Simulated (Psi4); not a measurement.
# C5H10O (propyl vinyl ether): M06-2X/6-31G(d) (spherical functions)

What is the vertical ionisation energy of C5H10O (propyl vinyl ether) at M06-2X/6-31G* (spherical functions)? 

The calculation is run with Psi4 1.11.

2 further runs of the same task are left out: 2 set aside as unsound or not needed. Runs told in other sessions of the task aren't counted.

## (1) The system as given

C5H10O has 16 atoms, charge 0, and is taken as a singlet. As SMILES, `C=COCCC`. Geometry: relaxed at PBE0-D4/def2-TZVP. This is one conformer, not always the lowest.

Bond lengths: C1–C2 1.330 Å, C2–O3 1.343 Å, O3–C4 1.413 Å, C4–C5 1.509 Å, C5–C6 1.519 Å, C1–H7 1.081 Å, C1–H8 1.081 Å, C2–H9 1.085 Å, C4–H10 1.099 Å, C4–H11 1.099 Å, C5–H12 1.094 Å, C5–H13 1.094 Å, C6–H14 1.091 Å, C6–H15 1.093 Å, C6–H16 1.093 Å. Some angles: C1–C2–O3 128.2°, C2–O3–C4 116.8°, O3–C4–C5 108.6°, C4–C5–C6 111.7°, C1–C2–H9 121.6°, O3–C2–H9 110.2°, C2–C1–H7 123.6°, C2–C1–H8 118.6°, O3–C4–H10 109.5°, O3–C4–H11 109.5°.

## (2) Energy and forces at M06-2X/6-31G(d) (spherical functions)

job.py

```python
import psi4

psi4.set_memory('2200 MB')
psi4.set_num_threads(1)
psi4.core.set_output_file('output.dat', False)

mol = psi4.geometry("""
C
C 1 1.330216
O 2 1.343115 1 128.15525
C 3 1.413235 2 116.84 1 -0.00122
C 4 1.508903 3 108.62844 2 179.99995
C 5 1.518724 4 111.69457 3 179.99978
H 1 1.081154 2 123.56867 3 0.00016
H 1 1.080901 7 117.78386 2 179.99976
H 2 1.085056 1 121.64706 8 -0.00331
H 4 1.098575 3 109.50004 2 -58.82984
H 4 1.098579 10 107.52147 3 -118.89195
H 5 1.094 4 108.77071 10 -178.26732
H 5 1.094008 12 106.69376 4 -117.17551
H 6 1.091341 5 111.09611 12 58.8525
H 6 1.093486 14 107.59885 5 122.14853
H 6 1.093488 14 107.59931 15 115.70281
symmetry c1
""")

options = {'basis': '6-31G*', 'puream': True, 'e_convergence': 1e-09, 'd_convergence': 1e-08, 'scf_type': 'pk', 'dft_radial_points': 99, 'dft_spherical_points': 590}
psi4.set_options(options)

E = psi4.gradient("M06-2X")
print('gradient / Eh bohr^-1')
print(E.np.round(6))
for k, v in sorted(psi4.core.scalar_variables().items()):
    print(f'{k:45s} {v:18.10f}')
```

Command:

```sh
python job.py
```

output.dat:

```text
[...]
  Running in c1 symmetry.
[...]
  Nuclear repulsion =  237.624044146363900
[...]
  Multiplicity = 1
[...]
  Nalpha       = 24
  Nbeta        = 24
[...]
    Number of basis functions: 104
[...]
   @RKS iter   1:  -271.35573784410957   -4.64539e-01   6.54018e-03 DIIS/ADIIS
[...]
   @RKS iter  12:  -271.60551649614217   -7.61702e-12   7.41514e-09 DIIS
[...]
    Orbital Energies [Eh]
    ---------------------
    Doubly Occupied:
       1A    -19.661154     2A    -10.590914     3A    -10.589270
       4A    -10.537575     5A    -10.532326     6A    -10.516895
       7A     -1.187410     8A     -0.897337     9A     -0.838538
      10A     -0.781311    11A     -0.689580    12A     -0.644501
      13A     -0.573656    14A     -0.565855    15A     -0.544105
      16A     -0.495430    17A     -0.486850    18A     -0.451028
      19A     -0.425661    20A     -0.419280    21A     -0.414478
      22A     -0.390425    23A     -0.386375    24A     -0.280612
[...]
  @RKS Final Energy:  -271.60551649614217
   => Energetics <=
    Nuclear Repulsion Energy =            237.6240441463639002
    One-Electron Energy =                -837.0223118750856202
    Two-Electron Energy =                 346.7835619907835962
    DFT Exchange-Correlation Energy =     -18.9908107582040380
    Empirical Dispersion Energy =           0.0000000000000000
    VV10 Nonlocal Energy =                  0.0000000000000000
    Total Energy =                       -271.6055164961421724
[...]
 Multipole Moments:
 ------------------------------------------------------------------------------------
     Multipole            Electronic (a.u.)      Nuclear  (a.u.)        Total (a.u.)
 ------------------------------------------------------------------------------------
 L = 1.  Multiply by 2.5417464519 to convert [e a0] to [Debye]
 Dipole X            :          0.0000611           -0.0000560            0.0000051
 Dipole Y            :          5.4487232           -5.8050351           -0.3563119
 Dipole Z            :          1.1794259           -1.3030752           -0.1236493
 Magnitude           :                                                    0.3771569
[...]
  -Total Gradient:
     Atom            X                  Y                   Z
    ------   -----------------  -----------------  -----------------
       1        0.000000849584    -0.000211582435     0.002870517446
       2       -0.000005174249    -0.004295392276     0.000655469476
       3        0.000000019737     0.004422230107    -0.005836787160
       4       -0.000002230329    -0.002077186101     0.003295327726
       5        0.000005622253    -0.000622490820    -0.004613349939
       6        0.000000703967     0.003417705419     0.001319313288
       7        0.000001137218     0.000920352540     0.000743865097
       8       -0.000000460550    -0.000639211711     0.000793851141
       9        0.000002811375    -0.000622543133    -0.000664604070
      10        0.000968738172     0.000008062682     0.000873765218
      11       -0.000966954923     0.000006186282     0.000872513797
      12       -0.000869321057    -0.000424022157    -0.000384004145
[...]
```

The script printed:

```text
gradient / Eh bohr^-1
[[ 1.000e-06 -2.120e-04  2.871e-03]
 [-5.000e-06 -4.295e-03  6.550e-04]
 [ 0.000e+00  4.422e-03 -5.837e-03]
 [-2.000e-06 -2.077e-03  3.295e-03]
 [ 6.000e-06 -6.220e-04 -4.613e-03]
 [ 1.000e-06  3.418e-03  1.319e-03]
 [ 1.000e-06  9.200e-04  7.440e-04]
 [-0.000e+00 -6.390e-04  7.940e-04]
 [ 3.000e-06 -6.230e-04 -6.650e-04]
 [ 9.690e-04  8.000e-06  8.740e-04]
 [-9.670e-04  6.000e-06  8.730e-04]
 [-8.690e-04 -4.240e-04 -3.840e-04]
 [ 8.650e-04 -4.230e-04 -3.820e-04]
 [ 0.000e+00  6.770e-04 -8.280e-04]
 [-9.730e-04 -6.000e-05  6.390e-04]
 [ 9.720e-04 -5.900e-05  6.380e-04]]
CURRENT ENERGY                                   -271.6055164961
CURRENT REFERENCE ENERGY                         -271.6055164961
DD SOLVATION ENERGY                                 0.0000000000
DFT FUNCTIONAL TOTAL ENERGY                      -271.6055164961
DFT TOTAL ENERGY                                 -271.6055164961
DFT VV10 ENERGY                                     0.0000000000
DFT XC ENERGY                                     -18.9908107582
GRID ELECTRONS ALPHA                               24.0000010366
GRID ELECTRONS BETA                                24.0000010366
GRID ELECTRONS TOTAL                               48.0000020732
NUCLEAR REPULSION ENERGY                          237.6240441464
ONE-ELECTRON ENERGY                              -837.0223118751
PCM POLARIZATION ENERGY                             0.0000000000
PE ENERGY                                           0.0000000000
SCF ITERATION ENERGY                             -271.6055164961
SCF ITERATIONS                                     12.0000000000
SCF TOTAL ENERGY                                 -271.6055164961
TWO-ELECTRON ENERGY                               346.7835619908
XC GRID RADIAL POINTS                              99.0000000000
XC GRID SPHERICAL POINTS                          590.0000000000
XC GRID TOTAL POINTS                           867265.0000000000
```


## (3) The doublet cation

calc.inp

```
memory 2200 mb

molecule {
  1 2
  C      2.607440     0.443220    -0.932720
  C      2.233530     0.641250     0.328410
  O      1.018740     0.460030     0.871920
  C     -0.003670     0.001560     0.010690
  C     -1.278310    -0.136300     0.806350
  C     -2.428070    -0.627230    -0.055950
  H      1.938260     0.094290    -1.706890
  H      3.634690     0.639780    -1.205610
  H      2.931980     0.992480     1.080840
  H     -0.133890     0.713720    -0.815590
  H      0.290130    -0.962410    -0.426710
  H     -1.102350    -0.827210     1.636120
  H     -1.522360     0.833060     1.250910
  H     -3.344470    -0.723380     0.528850
  H     -2.209670    -1.606100    -0.491640
  H     -2.631980     0.063270    -0.878960
  symmetry c1
  no_reorient
  no_com
}

set {
  basis                6-31G*
  reference            uks
  puream               true
  e_convergence        1e-09
  d_convergence        1e-08
  scf_type             pk
  dft_radial_points    99
  dft_spherical_points 590
  maxiter              100
}

e_tot, wfn = gradient('m06-2x', return_wfn=True)
oeprop(wfn, 'MULLIKEN_CHARGES', 'MAYER_INDICES', 'DIPOLE', title='M06-2X')
```

Command:

```sh
psi4 -n 1 calc.inp calc.out
```

calc.out, cut to the lines that bear on the results:

```text
[...]
  Running in c1 symmetry.
[...]
  Nuclear repulsion =  237.624055361301572
[...]
  Multiplicity = 2
[...]
  Nalpha       = 24
  Nbeta        = 23
[...]
    Number of basis functions: 104
[...]
   @UKS iter   1:  -271.10470553495549   -2.13506e-01   5.45401e-03 ADIIS/DIIS
[...]
   @UKS iter  15:  -271.28115119008743   -9.32232e-12   8.10400e-09 DIIS
[...]
   @S^2 Observed:                7.662589367E-01
[...]
  @UKS Final Energy:  -271.28115119008743
   => Energetics <=
    Nuclear Repulsion Energy =            237.6240553613015720
    One-Electron Energy =                -826.4896243221902523
    Two-Electron Energy =                 336.3987058397174224
    DFT Exchange-Correlation Energy =     -18.8142880689161665
    Empirical Dispersion Energy =           0.0000000000000000
    VV10 Nonlocal Energy =                  0.0000000000000000
    Total Energy =                       -271.2811511900874279
  UHF NO Occupations:
  HONO-2 :   22  A 1.9995843
  HONO-1 :   23  A 1.9928459
[...]
  -Total Gradient:
     Atom            X                  Y                   Z
    ------   -----------------  -----------------  -----------------
       1       -0.012516105753     0.012144744482     0.065992528419
       2        0.051064334143    -0.010954420819    -0.102912717909
       3       -0.066806715950    -0.010687985069     0.026777231079
       4        0.031765855861     0.012232811719     0.018081594521
       5        0.002038581653    -0.001763202175    -0.009797692485
       6        0.001556520565     0.001834465580     0.006212172214
       7        0.000776474995     0.000779558809     0.002514874028
       8       -0.002608647585    -0.000487798407     0.000741485829
       9       -0.000714426312    -0.000477867455    -0.001268304487
      10       -0.001562473976    -0.001984750980    -0.002545885621
      11       -0.002015883027    -0.000199827409    -0.002961578146
      12       -0.000511329670     0.000847163237    -0.000178256033
[...]
```


## (4) What came out

At M06-2X/6-31G* (spherical functions):

| quantity | value |
| --- | --- |
| singlet C5H10O: total energy | -271.60552 Eh |
| singlet C5H10O: dipole moment | 0.96 D |
| singlet C5H10O: HOMO energy | -7.64 eV |
| singlet C5H10O: LUMO energy | 2.51 eV |
| singlet C5H10O: HOMO–LUMO gap | 10.14 eV |
| singlet C5H10O: largest force on an atom | 0.377 eV/Å |
| doublet cation: total energy | -271.28115 Eh |
| doublet cation: HOMO energy (highest over α and β) | -14.75 eV |
| doublet cation: LUMO energy (lowest over α and β) | -9.87 eV |
| doublet cation: ⟨S²⟩ | 0.766 |
| doublet cation: largest force on an atom | 5.934 eV/Å |
| vertical ionisation energy (to the doublet cation) | 8.826 eV |

**Reading.** The vertical ionisation energy comes to 8.83 eV (852 kJ/mol). The largest force (singlet C5H10O) is 0.38 eV/Å: the shape isn't a stationary point for this species at this level. The negative HOMO energy of the first species, 7.64 eV, lies 1.19 eV below that difference. Mulliken charges (doublet cation) run from -0.51 on C6 to +0.31 on H8.

Run times: of two timed runs behind this (inputs of 16 atoms), the shorter took 3.5 min of wall time and the longer 5 min, on one thread of Intel Xeon Platinum 8259CL (Skylake/Cascade Lake). The hosts were shared with other jobs.
